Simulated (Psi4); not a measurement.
# C2H6S2 (dimethyl disulfide) at PBE0/cc-pVDZ

What is the vertical ionisation energy of C2H6S2 (dimethyl disulfide) at PBE0/cc-pVDZ? Input form: a Python script.

Program for the calculation: Psi4 1.11.

3 further runs of the same task are left out: 3 set aside as unsound or not needed.

### 1 The molecule

C2H6S2 has 10 atoms, charge 0, and is taken as a singlet. SMILES: `CSSC`. The shape is that of a PBE0-D4/def2-TZVP optimisation. This is one conformer, not always the lowest.

Bond lengths: C1–S2 1.805 Å, S2–S3 2.027 Å, S3–C4 1.805 Å, C1–H5 1.090 Å, C1–H6 1.089 Å, C1–H7 1.093 Å, C4–H8 1.093 Å, C4–H9 1.090 Å, C4–H10 1.089 Å. Some angles: C1–S2–S3 103.4°, S2–S3–C4 103.4°, S2–C1–H5 111.3°, S2–C1–H6 110.5°, S2–C1–H7 106.2°, S3–C4–H8 106.2°, S3–C4–H9 111.3°, S3–C4–H10 110.6°, H5–C1–H6 110.3°, H5–C1–H7 109.0°.

### 2 Energy and forces at PBE0/cc-pVDZ

Input file c2h6s2.xyz:

```xyz
10
C2H6S2
C     -1.051300     1.501800    -0.317200
S      0.740400     1.356700    -0.153900
S      0.967800    -0.119700     1.216900
C      0.915200    -1.624600     0.221900
H     -1.485400     0.595200    -0.738400
H     -1.506100     1.726500     0.646700
H     -1.228700     2.332500    -1.004300
H      1.095800    -2.452600     0.911400
H     -0.061400    -1.758100    -0.243200
H      1.696600    -1.608900    -0.536800
```

Input file c2h6s2.py:

```python
import psi4

psi4.set_memory('1600 MB')
psi4.set_num_threads(1)
psi4.set_output_file('run.log', False)

with open('c2h6s2.xyz') as f:
    atoms = ''.join(f.readlines()[2:])
geom = psi4.geometry('0 1\n' + atoms + 'symmetry c1')

psi4.set_options({
    'basis': 'cc-pVDZ',
    'puream': True,
    'e_convergence': 1e-09,
    'd_convergence': 1e-08,
    'scf_type': 'pk',
    'dft_radial_points': 99,
    'dft_spherical_points': 590,
})

E = psi4.gradient("PBE0", molecule=geom)
print('gradient / Eh bohr^-1')
print(E.np.round(6))
```

Command:

```console
$ python c2h6s2.py
```

run.log:

```text
[-0.00438933 -0.00949049  0.00895876]
 [-0.00156308  0.00507568 -0.0127236 ]
 [ 0.00001574 -0.00068762  0.00014974]
 [ 0.00272716  0.00507229  0.00249609]
 [ 0.00283438 -0.00136415 -0.00543457]
 [ 0.00073417 -0.00432212  0.00358334]
 [-0.00095252  0.00417463 -0.00372177]
 [ 0.00553102  0.00103131  0.00270703]
 [-0.00446421  0.00016256  0.00440236]]

    h
    h
    h

    -----------------------------------------------------------------------

    Memory:     1.5 GiB
    Threads:    1
                ecpint, einsums, f̶o̶r̶t̶e̶, gauxc, gcp, g̶d̶m̶a̶, geometric, g̶p̶u̶_̶d̶f̶c̶c̶,
                i̶n̶t̶e̶g̶r̶a̶t̶o̶r̶x̶x̶, i̶p̶i̶, libefp, m̶d̶i̶, m̶p̶2̶d̶, m̶r̶c̶c̶, ooo,
                o̶p̶e̶n̶f̶e̶r̶m̶i̶o̶n̶p̶s̶i̶4̶, pcmsolver, p̶s̶i̶4̶f̶o̶c̶k̶c̶i̶, p̶s̶i̶x̶a̶s̶,
                p̶y̶e̶i̶n̶s̶u̶m̶s̶, r̶e̶s̶p̶, s̶i̶m̶i̶n̶t̶, s̶n̶s̶m̶p̶2̶,
                v̶2̶r̶d̶m̶_̶c̶a̶s̶s̶c̶f̶

gradient() will perform analytic gradient computation.

   => Loading Basis Set <=

    Name: CC-PVDZ
    Role: ORBITAL
    Keyword: BASIS

         ---------------------------------------------------------
                                   SCF
                              RKS Reference
                        1 Threads,   1525 MiB Core
         ---------------------------------------------------------

  ==> Geometry <==

    Molecular point group: c1
    Full point group: C1

    Geometry (in Angstrom), charge = 0, multiplicity = 1:

       Center              X                  Y                   Z               Mass
    ------------   -----------------  -----------------  -----------------  -----------------
         C           -1.599018273612     1.109195427034    -0.656280680629    12.000000000000
         S            0.192681726388     0.964095427034    -0.492980680629    31.972071174400
         S            0.420081726388    -0.512304572966     0.877819319371    31.972071174400
         C            0.367481726388    -2.017204572966    -0.117180680629    12.000000000000
         H           -2.033118273612     0.202595427034    -1.077480680629     1.007825032230
         H           -2.053818273612     1.333895427034     0.307619319371     1.007825032230
         H           -1.776418273612     1.939895427034    -1.343380680629     1.007825032230
         H            0.548081726388    -2.845204572966     0.572319319371     1.007825032230
         H           -0.609118273612    -2.150704572966    -0.582280680629     1.007825032230
         H            1.148881726388    -2.001504572966    -0.875880680629     1.007825032230

  Running in c1 symmetry.

  Rotational constants: A =      0.27803  B =      0.09322  C =      0.08561 [cm^-1]
  Rotational constants: A =   8335.05343  B =   2794.75488  C =   2566.41725 [MHz]
  Nuclear repulsion =  223.208564869706038

  Charge       = 0
  Multiplicity = 1
  Electrons    = 50
  Nalpha       = 25
  Nbeta        = 25

  ==> Algorithm <==

  SCF Algorithm Type is PK.
  DIIS enabled.
  MOM disabled.
  Fractional occupation disabled.
  Guess Type is SAD.
  Energy threshold   = 1.00e-09
  Density threshold  = 1.00e-08
  Integral threshold = 1.00e-12

  ==> Primary Basis <==

  Basis Set: CC-PVDZ
    Blend: CC-PVDZ
    Number of shells: 46
    Number of basis functions: 94
    Number of Cartesian functions: 98
    Spherical Harmonics?: true
    Max angular momentum: 2

  ==> DFT Potential <==

   => LibXC <=

    Version 7.1.2

   => Composite Functional: PBE0 <=

    PBE0 Hyb-GGA Exchange-Correlation Functional

    Deriv               =              1
    GGA                 =           TRUE
    Meta                =          FALSE

    Exchange Hybrid     =           TRUE
    MP2 Hybrid          =          FALSE

   => Exchange Functionals <=

    0.7500   Perdew, Burke & Ernzerhof

   => Exact (HF) Exchange <=

    0.2500               HF

   => Correlation Functionals <=

    1.0000   Perdew, Burke & Ernzerhof

   => LibXC Density Thresholds  <==

    XC_HYB_GGA_XC_PBEH:  1.00E-15

   => Molecular Quadrature <=

    Radial Scheme          =       TREUTLER
    Pruning Scheme         =           NONE
    Nuclear Scheme         =       TREUTLER

    Blocking Scheme        =         OCTREE
    BS radius alpha        =              1
    Pruning alpha          =              1
    Radial Points          =             99
    Spherical Points       =            590
    Total Points           =         546604
    Total Blocks           =           3868
    Max Points             =            256
    Max Functions          =             94
    Weights Tolerance      =       1.00E-15

  ==> Integral Setup <==

  Using in-core PK algorithm.
   Calculation information:
      Number of atoms:                  10
      Number of AO shells:              46
      Number of primitives:            174
      Number of atomic orbitals:        98
      Number of basis functions:        94

      Integral cutoff                 1.00e-12
      Number of threads:                 1

  Performing in-core PK
  Using 19940690 doubles for integral storage.
  We computed 557411 shell quartets total.
  Whereas there are 584821 unique shell quartets.

  ==> DiskJK: Disk-Based J/K Matrices <==

    J tasked:                  Yes
    K tasked:                  Yes
    wK tasked:                  No
    Memory [MiB]:              595
    Schwarz Cutoff:          1E-12

  Cached 33.4% of DFT collocation blocks in 0.413 [GiB].

  Minimum eigenvalue in the overlap matrix is 1.1501487220E-02.
  Reciprocal condition number of the overlap matrix is 2.3475219660E-03.
    Using symmetric orthogonalization.

  ==> Pre-Iterations <==

  SCF Guess: Superposition of Atomic Densities via on-the-fly atomic UHF (no occupation information).

   -------------------------
    Irrep   Nso     Nmo
   -------------------------
     A         94      94
   -------------------------
    Total      94      94
   -------------------------

  ==> Iterations <==

                        Total Energy        Delta E     RMS |[F,P]|

   @RKS iter SAD:  -875.44526907465865   -8.75445e+02   0.00000e+00
   @RKS iter   1:  -875.59257657923172   -1.47308e-01   7.22371e-03 ADIIS/DIIS
   @RKS iter   2:  -875.51755299124341    7.50236e-02   7.94048e-03 ADIIS/DIIS
   @RKS iter   3:  -875.83263628235215   -3.15083e-01   7.91745e-04 ADIIS/DIIS
   @RKS iter   4:  -875.83592467576830   -3.28839e-03   1.98800e-04 ADIIS/DIIS
   @RKS iter   5:  -875.83614947223793   -2.24796e-04   5.20168e-05 DIIS
   @RKS iter   6:  -875.83616353600110   -1.40638e-05   8.50680e-06 DIIS
   @RKS iter   7:  -875.83616390014640   -3.64145e-07   2.01462e-06 DIIS
   @RKS iter   8:  -875.83616392346596   -2.33196e-08   2.68330e-07 DIIS
   @RKS iter   9:  -875.83616392389979   -4.33829e-10   4.94485e-08 DIIS
   @RKS iter  10:  -875.83616392391514   -1.53477e-11   1.58889e-08 DIIS
   @RKS iter  11:  -875.83616392391707   -1.93268e-12   6.60408e-09 DIIS
  Energy and wave function converged.

  ==> Post-Iterations <==

   Electrons on quadrature grid:
      Ntotal   =   49.9999965720 ; deviation = -3.428e-06

    Orbital Energies [Eh]
    ---------------------

    Doubly Occupied:

       1A    -89.048744     2A    -89.048739     3A    -10.259829
       4A    -10.259827     5A     -8.017172     6A     -8.017127
       7A     -5.955211     8A     -5.954928     9A     -5.950552
      10A     -5.950487    11A     -5.943573    12A     -5.943570
      13A     -0.850213    14A     -0.778693    15A     -0.693904
      16A     -0.598718    17A     -0.465204    18A     -0.449606
      19A     -0.448671    20A     -0.432716    21A     -0.411154
      22A     -0.371058    23A     -0.329472    24A     -0.249942
      25A     -0.243651

    Virtual:

      26A      0.004110    27A      0.052897    28A      0.059477
      29A      0.082987    30A      0.114875    31A      0.127146
      32A      0.136713    33A      0.142488    34A      0.168277
      35A      0.341105    36A      0.375666    37A      0.384362
      38A      0.389163    39A      0.408634    40A      0.439901
      41A      0.465501    42A      0.493963    43A      0.494014
      44A      0.509564    45A      0.527473    46A      0.574097
      47A      0.597229    48A      0.599370    49A      0.612252
      50A      0.620204    51A      0.651295    52A      0.661235
      53A      0.666555    54A      0.672570    55A      0.676580
      56A      0.709383    57A      0.715630    58A      0.752887
      59A      0.824992    60A      0.826536    61A      0.847229
      62A      0.985665    63A      1.014308    64A      1.068349
      65A      1.087838    66A      1.103649    67A      1.126387
      68A      1.167538    69A      1.245783    70A      1.314908
      71A      1.407578    72A      1.408836    73A      1.607098
      74A      1.623096    75A      1.638606    76A      1.646377
      77A      1.652476    78A      1.671936    79A      1.727069
      80A      1.735994    81A      1.738108    82A      1.765140
      83A      1.927431    84A      1.943710    85A      2.133034
      86A      2.134849    87A      2.145861    88A      2.152343
      89A      2.427923    90A      2.447514    91A      2.452750
      92A      2.463848    93A      2.467513    94A      2.473664

    Final Occupation by Irrep:
              A
    DOCC [    25 ]
    NA   [    25 ]
    NB   [    25 ]

  @RKS Final Energy:  -875.83616392391707

   => Energetics <=

    Nuclear Repulsion Energy =            223.2085648697060378
    One-Electron Energy =               -1650.3813477600224360
    Two-Electron Energy =                 599.8297159329038095
    DFT Exchange-Correlation Energy =     -48.4930969665045879
    Empirical Dispersion Energy =           0.0000000000000000
    VV10 Nonlocal Energy =                  0.0000000000000000
    Total Energy =                       -875.8361639239170700

Computation Completed

Properties will be evaluated at   0.000000,   0.000000,   0.000000 [a0]

Properties computed using the SCF density matrix

 Multipole Moments:

 ------------------------------------------------------------------------------------
     Multipole            Electronic (a.u.)      Nuclear  (a.u.)        Total (a.u.)
 ------------------------------------------------------------------------------------

 L = 1.  Multiply by 2.5417464519 to convert [e a0] to [Debye]
 Dipole X            :          3.8722359           -4.4607244           -0.5884885
 Dipole Y            :          2.8550131           -3.2889335           -0.4339204
 Dipole Z            :          2.4317952           -2.8013943           -0.3695991
 Magnitude           :                                                    0.8192735

 ------------------------------------------------------------------------------------

	total time  =         62 seconds =       1.03 minutes

         ------------------------------------------------------------
                                   SCF GRAD
         ------------------------------------------------------------

  ==> Geometry <==

    Molecular point group: c1
    Full point group: C1

    Geometry (in Angstrom), charge = 0, multiplicity = 1:

       Center              X                  Y                   Z               Mass
    ------------   -----------------  -----------------  -----------------  -----------------
         C           -1.599018273612     1.109195427034    -0.656280680629    12.000000000000
         S            0.192681726388     0.964095427034    -0.492980680629    31.972071174400
         S            0.420081726388    -0.512304572966     0.877819319371    31.972071174400
         C            0.367481726388    -2.017204572966    -0.117180680629    12.000000000000
         H           -2.033118273612     0.202595427034    -1.077480680629     1.007825032230
         H           -2.053818273612     1.333895427034     0.307619319371     1.007825032230
         H           -1.776418273612     1.939895427034    -1.343380680629     1.007825032230
         H            0.548081726388    -2.845204572966     0.572319319371     1.007825032230
         H           -0.609118273612    -2.150704572966    -0.582280680629     1.007825032230
         H            1.148881726388    -2.001504572966    -0.875880680629     1.007825032230

  Nuclear repulsion =  223.208564869706038

  ==> Basis Set <==

  Basis Set: CC-PVDZ
    Blend: CC-PVDZ
    Number of shells: 46
    Number of basis functions: 94
    Number of Cartesian functions: 98
    Spherical Harmonics?: true
    Max angular momentum: 2

  ==> DirectJKGrad: Integral-Direct SCF Gradients <==

    Gradient:                    1
    J tasked:                  Yes
    K tasked:                  Yes
    wK tasked:                  No
    Integrals threads:           1
    Schwarz Cutoff:          1E-12

  ==> DFT Potential <==

   => LibXC <=

    Version 7.1.2

   => Composite Functional: PBE0 <=

    PBE0 Hyb-GGA Exchange-Correlation Functional

    Deriv               =              1
    GGA                 =           TRUE
    Meta                =          FALSE

    Exchange Hybrid     =           TRUE
    MP2 Hybrid          =          FALSE

   => Exchange Functionals <=

    0.7500   Perdew, Burke & Ernzerhof

   => Exact (HF) Exchange <=

    0.2500               HF

   => Correlation Functionals <=

    1.0000   Perdew, Burke & Ernzerhof

   => LibXC Density Thresholds  <==

    XC_HYB_GGA_XC_PBEH:  1.00E-15

   => Molecular Quadrature <=

    Radial Scheme          =       TREUTLER
    Pruning Scheme         =           NONE
    Nuclear Scheme         =       TREUTLER

    Blocking Scheme        =         OCTREE
    BS radius alpha        =              1
    Pruning alpha          =              1
    Radial Points          =             99
    Spherical Points       =            590
    Total Points           =         546604
    Total Blocks           =           3868
    Max Points             =            256
    Max Functions          =             94
    Weights Tolerance      =       1.00E-15

  -Total Gradient:
     Atom            X                  Y                   Z
    ------   -----------------  -----------------  -----------------
       1       -0.000477021878     0.000345154995    -0.000419718688
       2       -0.004389330928    -0.009490489269     0.008958762221
       3       -0.001563075041     0.005075678355    -0.012723597039
       4        0.000015737990    -0.000687618858     0.000149744061
       5        0.002727162109     0.005072285441     0.002496085946
       6        0.002834382958    -0.001364147965    -0.005434572147
       7        0.000734171788    -0.004322117462     0.003583335620
       8       -0.000952524752     0.004174633794    -0.003721769662
       9        0.005531017856     0.001031305021     0.002707031515
      10       -0.004464210854     0.000162559665     0.004402359434

	total time  =         61 seconds =       1.02 minutes
```

Standard output:

```text
gradient / Eh bohr^-1
[[-4.7700e-04  3.4500e-04 -4.2000e-04]
 [-4.3890e-03 -9.4900e-03  8.9590e-03]
 [-1.5630e-03  5.0760e-03 -1.2724e-02]
 [ 1.6000e-05 -6.8800e-04  1.5000e-04]
 [ 2.7270e-03  5.0720e-03  2.4960e-03]
 [ 2.8340e-03 -1.3640e-03 -5.4350e-03]
 [ 7.3400e-04 -4.3220e-03  3.5830e-03]
 [-9.5300e-04  4.1750e-03 -3.7220e-03]
 [ 5.5310e-03  1.0310e-03  2.7070e-03]
 [-4.4640e-03  1.6300e-04  4.4020e-03]]
```

Run time: 2.1 min. Hardware: 1 thread of Intel Xeon Platinum 8259CL at 2.50GHz (Skylake/Cascade Lake), shared host; peak memory 0.91 GiB.

(Part 1 of 2 ends here.)
